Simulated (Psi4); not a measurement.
# CH3BO (Borane carbonyl) at M06-2X/def2-TZVP

What is the vertical ionisation energy of CH3BO (Borane carbonyl) at M06-2X/def2-TZVP? 

The calculation is run with Psi4 1.11.

1 further run of the same task is left out (set aside as unsound or not needed). Runs told in other sessions of the task aren't counted.

### Step 1. Starting point

CH3BO: 6 atoms, total charge 0, spin state singlet. As SMILES, `[BH3-]C#[O+]`. The coordinates come from a PBE0-D4/def2-TZVP relaxation.

Bond lengths: B1–C2 1.512 Å, C2–O3 1.127 Å, B1–H4 1.209 Å, B1–H5 1.209 Å, B1–H6 1.209 Å. Angles: B1–C2–O3 179.9°, C2–B1–H4 104.6°, C2–B1–H5 104.5°, C2–B1–H6 104.5°, H4–B1–H5 113.9°, H4–B1–H6 113.9°, H5–B1–H6 113.9°.

### Step 2. The energy at M06-2X/def2-TZVP

ch3bo.inp reads:

```
memory 2.2 GB

molecule molecule1 {
  B     -0.275160     0.419730    -0.199910
  C      0.494180    -0.755680     0.359250
  O      1.068320    -1.631140     0.776320
  H     -1.437140     0.121710    -0.050320
  H      0.069540     0.485120    -1.356800
  H      0.080260     1.360240     0.471460
  units angstrom
  symmetry c1
  no_reorient
  no_com
}

set puream true
set e_convergence 1e-09
set d_convergence 1e-08
set scf_type pk
set dft_radial_points 99
set dft_spherical_points 590

E, wfn = energy("m06-2x/def2-TZVP", return_wfn=True)
oeprop(wfn, "MAYER_INDICES", "WIBERG_LOWDIN_INDICES", "LOWDIN_CHARGES")
```

Launch:

```console
psi4 -i ch3bo.inp -o ch3bo.out -n 1
```

ch3bo.out:

```text
[...]
  Running in c1 symmetry.
[...]
  Nuclear repulsion =   56.830250486033535
[...]
  Multiplicity = 1
[...]
  Nalpha       = 11
  Nbeta        = 11
[...]
    Number of basis functions: 111
[...]
   @RKS iter   1:  -139.83934205817087   -6.05512e-01   4.34565e-03 DIIS/ADIIS
[...]
   @RKS iter  10:  -139.96050612007934   -9.00968e-12   5.49775e-09 DIIS
[...]
    Orbital Energies [Eh]
    ---------------------
    Doubly Occupied:
       1A    -19.764723     2A    -10.711932     3A     -7.000092
       4A     -1.324901     5A     -0.752142     6A     -0.658631
       7A     -0.595471     8A     -0.595463     9A     -0.463814
      10A     -0.396692    11A     -0.396691
[...]
  @RKS Final Energy:  -139.96050612007934
   => Energetics <=
    Nuclear Repulsion Energy =             56.8302504860335347
    One-Electron Energy =                -300.6982799964126798
    Two-Electron Energy =                 113.0892658664055688
    DFT Exchange-Correlation Energy =      -9.1817424761058106
    Empirical Dispersion Energy =           0.0000000000000000
    VV10 Nonlocal Energy =                  0.0000000000000000
    Total Energy =                       -139.9605061200793443
[...]
 Multipole Moments:
 ------------------------------------------------------------------------------------
     Multipole            Electronic (a.u.)      Nuclear  (a.u.)        Total (a.u.)
 ------------------------------------------------------------------------------------
 L = 1.  Multiply by 2.5417464519 to convert [e a0] to [Debye]
 Dipole X            :        -16.4341398           16.7212416            0.2871018
 Dipole Y            :         25.1052806          -25.5443351           -0.4390546
 Dipole Z            :        -11.9438290           12.1525453            0.2087163
 Magnitude           :                                                    0.5645873
[...]
```

Wall time 32 s (1 thread of AMD EPYC 7R43 (Zen 3), shared host); peak memory 0.9 GiB.

### Step 3. The doublet cation

ch3bo.xyz reads:

```xyz
6
CH3BO
B     -0.275160     0.419730    -0.199910
C      0.494180    -0.755680     0.359250
O      1.068320    -1.631140     0.776320
H     -1.437140     0.121710    -0.050320
H      0.069540     0.485120    -1.356800
H      0.080260     1.360240     0.471460
```

ch3bo.py reads:

```python
import psi4

psi4.set_memory('2200 MB')
psi4.set_num_threads(1)
psi4.core.set_output_file('psi4.out', False)

with open('ch3bo.xyz') as f:
    atoms = ''.join(f.readlines()[2:])
molecule = psi4.geometry('1 2\n' + atoms + 'symmetry c1\nno_reorient\nno_com')

options = {'basis': 'def2-TZVP', 'reference': 'uks', 'puream': True, 'e_convergence': 1e-09, 'd_convergence': 1e-08, 'scf_type': 'pk', 'dft_radial_points': 99, 'dft_spherical_points': 590, 'maxiter': 100}
psi4.set_options(options)

energy_value, wavefunction = psi4.energy('m06-2x', molecule=molecule, return_wfn=True)
psi4.oeprop(wavefunction, 'QUADRUPOLE', 'DIPOLE', 'MULLIKEN_CHARGES', title='M06-2X')
print('E =', round(energy_value, 9))
for k, v in sorted(psi4.core.scalar_variables().items()):
    print(f'{k:45s} {v:18.10f}')
```

Launch:

```console
python ch3bo.py
```

psi4.out (excerpt; [...] marks lines left out):

```text
[...]
  Running in c1 symmetry.
[...]
  Nuclear repulsion =   56.830250486033535
[...]
  Multiplicity = 2
[...]
  Nalpha       = 11
  Nbeta        = 10
[...]
    Number of basis functions: 111
[...]
   @UKS iter   1:  -139.45149989091587   -2.17670e-01   2.79102e-03 DIIS/ADIIS
[...]
   @UKS iter  27:  -139.50850801006189   -7.21911e-11   5.60253e-09 DIIS
[...]
   @S^2 Observed:                7.573747942E-01
[...]
  @UKS Final Energy:  -139.50850801006189
   => Energetics <=
    Nuclear Repulsion Energy =             56.8302504860335347
    One-Electron Energy =                -294.6106858636077845
    Two-Electron Energy =                 107.2856560394133396
    DFT Exchange-Correlation Energy =      -9.0137286719010028
    Empirical Dispersion Energy =           0.0000000000000000
    VV10 Nonlocal Energy =                  0.0000000000000000
    Total Energy =                       -139.5085080100618882
  UHF NO Occupations:
  HONO-2 :    9  A 1.9993055
  HONO-1 :   10  A 1.9976801
[...]
 Multipole Moments:
 ------------------------------------------------------------------------------------
     Multipole            Electronic (a.u.)      Nuclear  (a.u.)        Total (a.u.)
 ------------------------------------------------------------------------------------
 L = 1.  Multiply by 2.5417464519 to convert [e a0] to [Debye]
 Dipole X            :        -16.4968707           16.7212416            0.2243709
 Dipole Y            :         25.5348186          -25.5443351           -0.0095165
 Dipole Z            :        -11.8968164           12.1525453            0.2557288
 Magnitude           :                                                    0.3403382
 L = 2.  Multiply by 1.3450342976 to convert [e a0^2] to [Debye ang]
 Quadrupole XX       :        -56.9994522           46.6058178          -10.3936344
 Quadrupole XY       :         59.3934390          -59.9608863           -0.5674473
[...]
  Mulliken Charges: (a.u.)
   Center  Symbol    Alpha    Beta     Spin     Total
       1     B     2.86079  2.46061  0.40018 -0.32140
       2     C     2.76705  2.82395 -0.05690  0.40900
       3     O     3.96079  3.87349  0.08730  0.16571
       4     H     0.44227  0.34382  0.09845  0.21391
       5     H     0.44238  0.34358  0.09879  0.21404
       6     H     0.52672  0.15454  0.37217  0.31874
   Total alpha = 11.00000, Total beta = 10.00000, Total charge =  1.00000
```

On the terminal:

```text
E = -139.50850801
CURRENT ENERGY                                   -139.5085080101
CURRENT REFERENCE ENERGY                         -139.5085080101
DD SOLVATION ENERGY                                 0.0000000000
DFT FUNCTIONAL TOTAL ENERGY                      -139.5085080101
DFT TOTAL ENERGY                                 -139.5085080101
DFT VV10 ENERGY                                     0.0000000000
DFT XC ENERGY                                      -9.0137286719
GRID ELECTRONS ALPHA                               10.9999999981
GRID ELECTRONS BETA                                 9.9999999719
GRID ELECTRONS TOTAL                               20.9999999700
NUCLEAR REPULSION ENERGY                           56.8302504860
ONE-ELECTRON ENERGY                              -294.6106858636
PCM POLARIZATION ENERGY                             0.0000000000
PE ENERGY                                           0.0000000000
SCF ITERATION ENERGY                             -139.5085080101
SCF ITERATIONS                                     27.0000000000
SCF TOTAL ENERGY                                 -139.5085080101
TWO-ELECTRON ENERGY                               107.2856560394
XC GRID RADIAL POINTS                              99.0000000000
XC GRID SPHERICAL POINTS                          590.0000000000
XC GRID TOTAL POINTS                           336727.0000000000
```

Wall time 2.2 min (1 thread of AMD EPYC 7R43 (Zen 3), shared host); peak memory 0.9 GiB.

### Step 4. Results

Level: M06-2X/def2-TZVP.

| quantity | value |
| --- | --- |
| singlet CH3BO: total energy | -139.96051 Eh |
| singlet CH3BO: dipole moment | 1.44 D |
| singlet CH3BO: HOMO energy | -10.79 eV |
| singlet CH3BO: LUMO energy | -0.26 eV |
| singlet CH3BO: HOMO–LUMO gap | 10.53 eV |
| doublet cation: total energy | -139.50851 Eh |
| doublet cation: HOMO energy (highest over α and β) | -18.26 eV |
| doublet cation: LUMO energy (lowest over α and β) | -13.78 eV |
| doublet cation: ⟨S²⟩ | 0.757 |
| vertical ionisation energy (to the doublet cation) | 12.299 eV |

**Reading.** The vertical ionisation energy comes to 12.30 eV (284 kcal/mol). −ε(HOMO) before ionisation, 10.79 eV, is 1.50 eV below this ionisation energy.
